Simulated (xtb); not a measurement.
The xtb input for disilane as a triplet, an excited state (its ground state is a singlet), in which the run spreads one electron about evenly over two nearly degenerate orbitals:
```
$ xtb mol.xyz --gfn 2 --chrg 0 --uhf 2 --json

# file mol.xyz
8

Si    -1.14690000     0.11660000    -0.01720000
Si     1.14690000    -0.11660000     0.01720000
H     -1.78900000    -0.78290000    -0.98080000
H     -1.56870000     1.47340000    -0.37910000
H     -1.76070000    -0.17030000     1.28310000
H      1.56870000    -1.47340000     0.37910000
H      1.78900000     0.78290000     0.98080000
H      1.76070000     0.17030000    -1.28310000
```

Q: What does this run give for the dipole moment, total energy, partial charges in atom order?

A: 
```
Property                                                                                                Value
-----------------------------  ------------------------------------------------------------------------------
dipole moment                                                                                          0.00 D
total energy                                                                                    -12.668643 Ry
partial charges in atom order  Si1 0.33, Si2 0.33, H3 -0.11, H4 -0.11, H5 -0.11, H6 -0.11, H7 -0.11, H8 -0.11
```
